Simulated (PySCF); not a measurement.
**SiH₄: stationary points from several starts**

Program: PySCF 2.14.0. Level of theory: PBE, basis Si def2-TZVP, H def2-TZVP, no relativity, density fitting. These are calculated values, not measurements.

## (1) The system as given

5 atoms, charge 0, spin multiplicity 1.

Bond lengths: Si1–H2 1.480 Å, Si1–H3 1.480 Å, Si1–H4 1.480 Å, Si1–H5 1.480 Å. Angles: H2–Si1–H3 109.5°, H2–Si1–H4 109.5°, H2–Si1–H5 109.5°, H3–Si1–H4 109.5°, H3–Si1–H5 109.5°, H4–Si1–H5 109.5°.

Coordinates in bohr (charge 0 multiplicity 1):
```
Si    0.0000    0.0000    0.0000
H     2.2837    0.0000    1.6146
H    -2.2837    0.0000    1.6146
H     0.0000    2.2837   -1.6146
H     0.0000   -2.2837   -1.6146
```

## (2) First SCF at the start

One driver script runs all steps and calls PySCF; scf.py shows how it sets up the SCF of each step. The optimiser is the driver's own. After this first run the driver tries any further starts and a stability analysis.

scf.py reads:

```python
from pyscf import gto, scf, dft
mol = gto.M(atom='''
Si     0.000000     0.000000     0.000000
H      1.208500     0.000000     0.854400
H     -1.208500     0.000000     0.854400
H      0.000000     1.208500    -0.854400
H     -0.000000    -1.208500    -0.854400''',
    basis={'Si': 'def2-TZVP', 'H': 'def2-TZVP'},
    charge=0, spin=0)
mf = dft.RKS(mol, xc='PBE')
mf.grids.atom_grid = (50, 194)
aux = {'Si': 'def2-universal-JKFIT', 'H': 'def2-universal-JKFIT'}
mf = mf.density_fit(auxbasis=aux)
mf.conv_tol = 1e-08
mf.diis_space = 10
mf.max_cycle = 60
mf.init_guess = 'minao'
mf.verbose = 4
mf.kernel()
```

Run with:

```bash
$ OMP_NUM_THREADS=4 python axn.py task.json out
```

What wall time should one allow on 4 threads of Intel Xeon Platinum 8259CL at 2.50GHz (Skylake/Cascade Lake), shared host?

About 3.8 s, with a peak of 0.29 GiB.
